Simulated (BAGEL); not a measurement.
**triplet C2H2O at 6 levels**

Aim: a comparison of 6 runs (UHF/STO-3G, UHF/3-21G, ROHF/6-31G*, UHF/6-31G*, ROHF/aug-cc-pVDZ, UHF/aug-cc-pVDZ) of triplet C2H2O. 

The calculation is run with BAGEL 1.2.2.

2 further runs of the same task are left out: 2 set aside as unsound or not needed.

**1. The molecule**

C2H2O has 5 atoms, charge 0, and is taken as a triplet. SMILES of the parent species: `C1=CO1`. The coordinates come from a PBE0-D4/def2-TZVP relaxation. That shape belongs to the parent species and isn't relaxed for this state.

Bond lengths: C1–C2 1.260 Å, C1–O3 1.481 Å, C2–O3 1.480 Å, C1–H4 1.071 Å, C2–H5 1.071 Å. Angles: C1–C2–O3 64.8°, C2–C1–O3 64.8°, C1–O3–C2 50.4°, C1–C2–H5 162.0°, O3–C2–H5 133.2°, C2–C1–H4 162.0°, O3–C1–H4 133.2°.

**2. A single-point energy at UHF/STO-3G (density fitting with cc-pvqz-jkfit) (run 1)**

calc.json

```json
{ "bagel" : [

{
  "title" : "molecule",
  "basis" : "sto-3g",
  "df_basis" : "cc-pvqz-jkfit",
  "angstrom" : true,
  "geometry" : [
    { "atom" : "C", "xyz" : [      -0.550820,      -0.179980,      -0.281690 ] },
    { "atom" : "C", "xyz" : [       0.460490,       0.413850,       0.178260 ] },
    { "atom" : "O", "xyz" : [       0.401180,      -1.038480,       0.459010 ] },
    { "atom" : "H", "xyz" : [      -1.479160,      -0.375050,      -0.779730 ] },
    { "atom" : "H", "xyz" : [       1.168330,       1.179640,       0.424140 ] }
  ]
},

{
  "title" : "uhf",
  "nopen" : 2
},

{
  "title" : "print",
  "file" : "orbitals.molden",
  "orbitals" : true
}

]}
```

On the command line:

```sh
BAGEL_NUM_THREADS=1 BAGEL calc.json > calc.out
```

Standard output:

```text
* using 1 threads per process

  ===============================================================
  ===============================================================

  *** Geometry ***

  { "atom" : "C", "xyz" : [     -1.040899,     -0.340113,     -0.532317 ] },
  { "atom" : "C", "xyz" : [      0.870200,      0.782063,      0.336863 ] },
  { "atom" : "O", "xyz" : [      0.758120,     -1.962443,      0.867403 ] },
  { "atom" : "H", "xyz" : [     -2.795207,     -0.708742,     -1.473476 ] },
  { "atom" : "H", "xyz" : [      2.207824,      2.229197,      0.801508 ] },

  Number of auxiliary basis functions:      420

  Since a DF basis is specified, we compute 2- and 3-index integrals:
    o Being stored without compression. Storage requirement is 0.001 GB

  Number of basis functions:       17
  Number of electrons      :       22

    * METHOD: MOLECULE                             0.10

  *** Open-shell HF ***

  === Nuclear Repulsion ===
    61.8887488122

      * DIIS with orbital gradients will be used.

  === UHF iteration (sto-3g) ===
      0       -149.50311772          0.03508114           0.01
      1       -149.52990804          0.02200817           0.01
      2       -149.53557893          0.01220231           0.01
[... 13 lines of this table left out ...]
     16       -149.53884223          0.00000001           0.01
    * SCF iteration converged.

    * S^2 (UHF) is 2.0144

    * Permanent dipole moment:
           (    0.089796,    -0.232056,     0.102588) a.u.

    * METHOD: UHF                                  0.22

    * METHOD: PRINT                                0.00

  ===============================================================
```

Run time: 0.51 s. Hardware: 1 thread of Arm Neoverse V2, shared host; peak memory 0.084 GiB.

**3. A single-point energy at UHF/3-21G (density fitting with cc-pvqz-jkfit) (run 2)**

input.json

```json
{ "bagel" : [

{
  "title" : "molecule",
  "basis" : "3-21g",
  "df_basis" : "cc-pvqz-jkfit",
  "angstrom" : true,
  "geometry" : [
    { "atom" : "C", "xyz" : [      -0.550820,      -0.179980,      -0.281690 ] },
    { "atom" : "C", "xyz" : [       0.460490,       0.413850,       0.178260 ] },
    { "atom" : "O", "xyz" : [       0.401180,      -1.038480,       0.459010 ] },
    { "atom" : "H", "xyz" : [      -1.479160,      -0.375050,      -0.779730 ] },
    { "atom" : "H", "xyz" : [       1.168330,       1.179640,       0.424140 ] }
  ]
},

{
  "title" : "uhf",
  "nopen" : 2
},

{
  "title" : "print",
  "file" : "orbitals.molden",
  "orbitals" : true
}

]}
```

On the command line:

```sh
BAGEL_NUM_THREADS=1 BAGEL input.json > input.out
```

Standard output:

```text
* using 1 threads per process

  ===============================================================
  ===============================================================

  *** Geometry ***

  { "atom" : "C", "xyz" : [     -1.040899,     -0.340113,     -0.532317 ] },
  { "atom" : "C", "xyz" : [      0.870200,      0.782063,      0.336863 ] },
  { "atom" : "O", "xyz" : [      0.758120,     -1.962443,      0.867403 ] },
  { "atom" : "H", "xyz" : [     -2.795207,     -0.708742,     -1.473476 ] },
  { "atom" : "H", "xyz" : [      2.207824,      2.229197,      0.801508 ] },

  Number of auxiliary basis functions:      420

  Since a DF basis is specified, we compute 2- and 3-index integrals:
    o Being stored without compression. Storage requirement is 0.003 GB

  Number of basis functions:       31
  Number of electrons      :       22

    * METHOD: MOLECULE                             0.11

  *** Open-shell HF ***

  === Nuclear Repulsion ===
    61.8887488122

      * DIIS with orbital gradients will be used.

  === UHF iteration (3-21g) ===
      0       -150.59677613          0.04474590           0.02
      1       -150.63309566          0.03095037           0.02
      2       -150.63908013          0.02539022           0.02
[... 16 lines of this table left out ...]
     19       -150.64979927          0.00000001           0.02
    * SCF iteration converged.

    * S^2 (UHF) is 2.0219

    * Permanent dipole moment:
           (    0.283374,    -0.733217,     0.324081) a.u.

    * METHOD: UHF                                  0.49

    * METHOD: PRINT                                0.00

  ===============================================================
```

Wall time 0.77 s (1 thread of Arm Neoverse V2, shared host); peak memory 0.084 GiB.

Run 3 isn't shown in full; the table further down has it.

**4. The energy at UHF/6-31G(d) (density fitting with cc-pvqz-jkfit, spherical functions) (run 4)**

input.json

```json
{ "bagel" : [

{
  "title" : "molecule",
  "basis" : "6-31gs.json",
  "df_basis" : "cc-pvqz-jkfit",
  "angstrom" : true,
  "geometry" : [
    { "atom" : "C", "xyz" : [   -0.550820,   -0.179980,   -0.281690 ] },
    { "atom" : "C", "xyz" : [    0.460490,    0.413850,    0.178260 ] },
    { "atom" : "O", "xyz" : [    0.401180,   -1.038480,    0.459010 ] },
    { "atom" : "H", "xyz" : [   -1.479160,   -0.375050,   -0.779730 ] },
    { "atom" : "H", "xyz" : [    1.168330,    1.179640,    0.424140 ] }
  ]
},
{ "title" : "uhf", "nopen" : 2 },
{ "title" : "print", "file" : "orbitals.molden", "orbitals" : true }

]}
```

The basis set 6-31G* is read from a file made from the Basis Set Exchange's data (not shown).

On the command line:

```sh
BAGEL_NUM_THREADS=1 BAGEL input.json > input.out
```

Standard output:

```text
* using 1 threads per process

  ===============================================================
  ===============================================================

  *** Geometry ***

  { "atom" : "C", "xyz" : [     -1.040899,     -0.340113,     -0.532317 ] },
  { "atom" : "C", "xyz" : [      0.870200,      0.782063,      0.336863 ] },
  { "atom" : "O", "xyz" : [      0.758120,     -1.962443,      0.867403 ] },
  { "atom" : "H", "xyz" : [     -2.795207,     -0.708742,     -1.473476 ] },
  { "atom" : "H", "xyz" : [      2.207824,      2.229197,      0.801508 ] },

  Number of auxiliary basis functions:      420

  Since a DF basis is specified, we compute 2- and 3-index integrals:
    o Being stored without compression. Storage requirement is 0.007 GB

  Number of basis functions:       46
  Number of electrons      :       22

    * METHOD: MOLECULE                             0.12

  *** Open-shell HF ***

  === Nuclear Repulsion ===
    61.8887488122

      * DIIS with orbital gradients will be used.

  === UHF iteration (6-31gs.json) ===
      0       -151.41193072          0.04620509           0.04
      1       -151.46357137          0.03426001           0.04
      2       -151.47445312          0.03023269           0.03
[... 18 lines of this table left out ...]
     21       -151.50587417          0.00000001           0.04
    * SCF iteration converged.

    * S^2 (UHF) is 2.0271

    * Permanent dipole moment:
           (    0.295524,    -0.764678,     0.338003) a.u.

    * METHOD: UHF                                  0.86

    * METHOD: PRINT                                0.00

  ===============================================================
```

Wall time 1.2 s (1 thread of Arm Neoverse V2, shared host); peak memory 0.084 GiB.

Run 5 isn't shown in full; the table further down has it.

**5. A single-point energy at UHF/aug-cc-pVDZ (density fitting with cc-pvqz-jkfit) (run 6)**

input.json

```json
{ "bagel" : [

{
  "title" : "molecule",
  "basis" : "aug-cc-pvdz.json",
  "df_basis" : "cc-pvqz-jkfit",
  "angstrom" : "true",
  "geometry" : [
    { "atom" : "C", "xyz" : [      -0.550820,      -0.179980,      -0.281690 ] },
    { "atom" : "C", "xyz" : [       0.460490,       0.413850,       0.178260 ] },
    { "atom" : "O", "xyz" : [       0.401180,      -1.038480,       0.459010 ] },
    { "atom" : "H", "xyz" : [      -1.479160,      -0.375050,      -0.779730 ] },
    { "atom" : "H", "xyz" : [       1.168330,       1.179640,       0.424140 ] }
  ]
},

{ "title" : "uhf", "charge" : 0, "nopen" : 2 },

{ "title" : "print", "file" : "orbitals.molden", "orbitals" : "true" }

]}
```

The basis set aug-cc-pVDZ is read from a file made from the Basis Set Exchange's data (not shown).

On the command line:

```sh
BAGEL_NUM_THREADS=1 BAGEL input.json > input.out
```

Standard output:

```text
* using 1 threads per process

  ===============================================================
  ===============================================================

  *** Geometry ***

  { "atom" : "C", "xyz" : [     -1.040899,     -0.340113,     -0.532317 ] },
  { "atom" : "C", "xyz" : [      0.870200,      0.782063,      0.336863 ] },
  { "atom" : "O", "xyz" : [      0.758120,     -1.962443,      0.867403 ] },
  { "atom" : "H", "xyz" : [     -2.795207,     -0.708742,     -1.473476 ] },
  { "atom" : "H", "xyz" : [      2.207824,      2.229197,      0.801508 ] },

  Number of auxiliary basis functions:      420

  Since a DF basis is specified, we compute 2- and 3-index integrals:
    o Being stored without compression. Storage requirement is 0.025 GB

  Number of basis functions:       87
  Number of electrons      :       22

    * METHOD: MOLECULE                             0.19

  *** Open-shell HF ***

  === Nuclear Repulsion ===
    61.8887488122

      * DIIS with orbital gradients will be used.

  === UHF iteration (aug-cc-pvdz.json) ===
      0       -151.41872476          0.02978669           0.08
      1       -151.50547980          0.01772381           0.08
      2       -151.51776091          0.01169574           0.08
[... 17 lines of this table left out ...]
     20       -151.53277244          0.00000001           0.08
    * SCF iteration converged.

    * S^2 (UHF) is 2.0306

    * Permanent dipole moment:
           (    0.265913,    -0.688038,     0.304129) a.u.

    * METHOD: UHF                                  1.77

    * METHOD: PRINT                                0.01

  ===============================================================
```

It took 2.2 s on 1 thread of Arm Neoverse V2, shared host; peak memory 0.086 GiB.

**6. The series**

| run | level | energy (Eh) | dipole moment (D) | ⟨S²⟩ | wall time |
| --- | --- | --- | --- | --- | --- |
| 1 | UHF/STO-3G (density fitting with cc-pvqz-jkfit) | -149.538842 | 0.68 | 2.014 | 0.51 s |
| 2 | UHF/3-21G (density fitting with cc-pvqz-jkfit) | -150.649799 | 2.16 | 2.022 | 0.77 s |
| 3 | ROHF/6-31G* (density fitting with cc-pvqz-jkfit, spherical functions) | -151.494498 | 2.36 | 2.000 | 0.97 s |
| 4 | UHF/6-31G* (density fitting with cc-pvqz-jkfit, spherical functions) | -151.505874 | 2.25 | 2.027 | 1.2 s |
| 5 | ROHF/aug-cc-pVDZ (density fitting with cc-pvqz-jkfit) | -151.521105 | 2.15 | 2.000 | 2.1 s |
| 6 | UHF/aug-cc-pVDZ (density fitting with cc-pvqz-jkfit) | -151.532772 | 2.03 | 2.031 | 2.2 s |

**7. Results**

| quantity | value |
| --- | --- |
| run 6: total energy | -151.53277 Eh |
| run 6: dipole moment | 2.03 D |
| run 6: ⟨S²⟩ | 2.031 |

**Reading.** The dipole moment (its size) runs from 0.68 D (UHF/STO-3G) to 2.36 D (ROHF/6-31G*). The two ends differ in method and basis. In run 1 the basis is minimal, so the values are rough. All runs together took 7.7 s, the longest 2.2 s.
